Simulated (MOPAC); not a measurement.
# BH3S2 (SMILES SBS) at PM6-DH+

What is the vertical ionisation energy of BH3S2 at PM6-DH+? 

The results are computed with MOPAC 23.2.5.

11 further runs of the same task are left out: 11 set aside as unsound or not needed.

## 1. Starting point

BH3S2: 6 atoms, total charge 0, spin state singlet. As SMILES, `SBS`. The shape was relaxed beforehand at PM6-DH+. This is one conformer, not always the lowest.

Bond lengths: S1–B2 1.770 Å, B2–S3 1.783 Å, S1–H4 1.350 Å, B2–H5 1.189 Å, S3–H6 1.351 Å. Angles: S1–B2–S3 119.9°, S1–B2–H5 117.2°, S3–B2–H5 123.0°, B2–S1–H4 104.2°, B2–S3–H6 101.4°.

## 2. Vibrational wavenumbers at PM6-DH+

Contents of job.mop:

```
PM6-DH+ THERMO(298,398,100) FORCE SINGLET THREADS=1 AUX(PRECISION=6)


S -0.821068 1 -0.583479 1 -1.508923 1
B 0.094649 1 -0.482061 1 0.002617 1
S 0.320271 1 1.096870 1 0.800292 1
H -1.190464 1 0.690928 1 -1.758946 1
H 0.535595 1 -1.496563 1 0.439502 1
H 1.047951 1 0.747706 1 1.883434 1
```

Command:

```bash
mopac job.mop
```

job.out:

```text
MOPAC v23.2.5
PM6-DH+ CALCULATION RESULTS
[...]
           Empirical Formula: H3 S2 B  =     6 atoms
      MOLECULAR POINT GROUP   :   Cs
[...]
 DIPOLE           X         Y         Z       TOTAL
 POINT-CHG.     1.162    -0.419    -0.000     1.235
 HYBRID        -0.243     0.529     0.000     0.582
 SUM            0.918     0.109    -0.000     0.925
          GRADIENT NORM =   0.00390
[...]
          ZERO POINT ENERGY      19.799 KCAL/MOL
[...]
 FREQUENCY           195.49         B 2 -- S 3         +37.4% (245.5%)      8.7%
[...]
 FREQUENCY           303.52         S 3 -- H 6         +81.6% ( 91.9%)      0.0%
[...]
 FREQUENCY          1008.04         B 2 -- H 5         +48.0% ( 89.7%)      0.1%
[...]
 FREQUENCY          2681.00         S 1 -- H 4         +98.1% ( 99.1%)    100.0%
[...]
 FREQUENCY          2684.69         S 3 -- H 6         +98.1% ( 99.1%)    100.0%
[...]
 FREQUENCY          2879.62         B 2 -- H 5         +98.0% (100.0%)    100.0%
[...]
   TEMP. (K)   PARTITION FUNCTION   H.O.F.    ENTHALPY  HEAT CAPACITY ENTROPY
                                   KCAL/MOL   CAL/MOLE    CAL/K/MOL  CAL/K/MOL
 298.00  VIB.     0.3053D+01                  1175.6426     9.2005     6.1631
         ROT.     0.4716D+05                   888.2803     2.9808    24.3658
         INT.     0.1440D+06                  2063.9229    12.1813    30.5289
         TRA.     0.6654D+27                  1480.4672     4.9680    38.9734
         TOT.                      -19.551    3544.3901    17.1493    69.5022
 298.00  VIB.     0.3053D+01                  1175.6426     9.2005     6.1631
         ROT.     0.4716D+05                   888.2803     2.9808    24.3658
[...]
           FORCE CONSTANT IN CARTESIAN COORDINATES (Millidynes/A)
    ATOM   CHEMICAL       X               Y               Z
   NUMBER   SYMBOL  FORCE CONSTANT  FORCE CONSTANT  FORCE CONSTANT
      1       S        3.742321        4.411841        0.177808
      2       B        5.106289        6.082938        0.940011
      3       S        4.744611        3.286593        0.136718
      4       H        0.585430        3.874127        0.068500
      5       H        1.349893        3.672520        0.220079
      6       H        3.804485        0.643369        0.052173
[...]
 * JOB ENDED NORMALLY *
[...]
```

Run time: 0.2 s. Hardware: 1 thread of Arm Neoverse N1, shared host.

## 3. The doublet cation: a single-point energy at PM6-DH+

Contents of input.mop:

```
UHF DISP DOUBLET CHARGE=1 1SCF PM6-DH+ AUX(PRECISION=6) T=10M THREADS=1
BH3S2

S     -0.821068 +1    -0.583479 +1    -1.508923 +1
B      0.094649 +1    -0.482061 +1     0.002617 +1
S      0.320271 +1     1.096870 +1     0.800292 +1
H     -1.190464 +1     0.690928 +1    -1.758946 +1
H      0.535595 +1    -1.496563 +1     0.439502 +1
H      1.047951 +1     0.747706 +1     1.883434 +1
```

Command:

```bash
mopac input.mop
```

input.out:

```text
MOPAC v23.2.5
PM6-DH+ CALCULATION RESULTS
[...]
           Empirical Formula: H3 S2 B  =     6 atoms
      MOLECULAR POINT GROUP   :   Cs
[...]
     SCF FIELD WAS ACHIEVED
[...]
                              SUM =        189.00743 KCAL/MOL = FINAL HEAT OF FORMATION
          TOTAL ENERGY            =       -436.98309 EV
          ELECTRONIC ENERGY       =      -1082.88226 EV
          CORE-CORE REPULSION     =        645.89917 EV
          COSMO AREA              =        106.96 SQUARE ANGSTROMS
          COSMO VOLUME            =         93.44 CUBIC ANGSTROMS
          IONIZATION POTENTIAL    =         14.929262 EV
          ALPHA SOMO LUMO (EV)    =        -15.398 -6.156
          BETA  SOMO LUMO (EV)    =        -14.929 -8.730
          NO. OF ALPHA ELECTRONS  =          9
          NO. OF BETA  ELECTRONS  =          8
          MOLECULAR WEIGHT        =         77.9537         POINT GROUP:  Cs
[...]
                             CARTESIAN COORDINATES
   1    S       -0.821068000    -0.583479000    -1.508923000
   2    B        0.094649000    -0.482061000     0.002617000
   3    S        0.320271000     1.096870000     0.800292000
   4    H       -1.190464000     0.690928000    -1.758946000
   5    H        0.535595000    -1.496563000     0.439502000
   6    H        1.047951000     0.747706000     1.883434000
           Empirical Formula: H3 S2 B  =     6 atoms
      MOLECULAR POINT GROUP   :   Cs
[...]
              NET ATOMIC CHARGES AND DIPOLE CONTRIBUTIONS
  ATOM NO.   TYPE          CHARGE      No. of ELECS.   s-Pop       p-Pop       d-Pop
    1          S           0.364734        5.6353     1.88766     3.57299     0.17462
    2          B          -0.110741        3.1107     1.12477     1.98597
    3          S           0.229836        5.7702     1.89528     3.71235     0.16254
    4          H           0.176493        0.8235     0.82351
    5          H           0.135531        0.8645     0.86447
    6          H           0.204147        0.7959     0.79585
 DIPOLE           X         Y         Z       TOTAL
 POINT-CHG.     0.134     0.100     0.244     0.295
 HYBRID        -0.105     0.507    -0.031     0.518
 SUM            0.029     0.607     0.213     0.644
[...]
                    (S**2)  =    0.825076
[...]
 * JOB ENDED NORMALLY *
[...]
```

Run time: 0.04 s. Hardware: 1 thread of Arm Neoverse N1, shared host.

## 4. Summary of results

At PM6-DH+:

| quantity | value |
| --- | --- |
| run 2, PM6-DH+: heat of formation | -19.6 kcal/mol |
| run 2, PM6-DH+: lowest harmonic wavenumber | 195 cm⁻¹ |
| run 2, PM6-DH+: highest harmonic wavenumber | 2880 cm⁻¹ |
| run 2, PM6-DH+: zero-point energy | 82.8 kJ/mol |
| doublet cation: total energy | -16.05883 Eh |
| doublet cation: HOMO energy (over α and β) | -14.93 eV |
| doublet cation: LUMO energy (over α and β) | -8.73 eV |
| doublet cation: dispersion energy | -0.55 kJ/mol |
| doublet cation: heat of formation | 189.0 kcal/mol |
| doublet cation: ⟨S²⟩ | 0.825 |
| vertical ionisation energy (to the doublet cation) | 9.044 eV |

In words: The vertical ionisation energy comes to 9.04 eV (873 kJ/mol). All 12 modes (run 2, PM6-DH+) are real, so the shape is a minimum at this level.
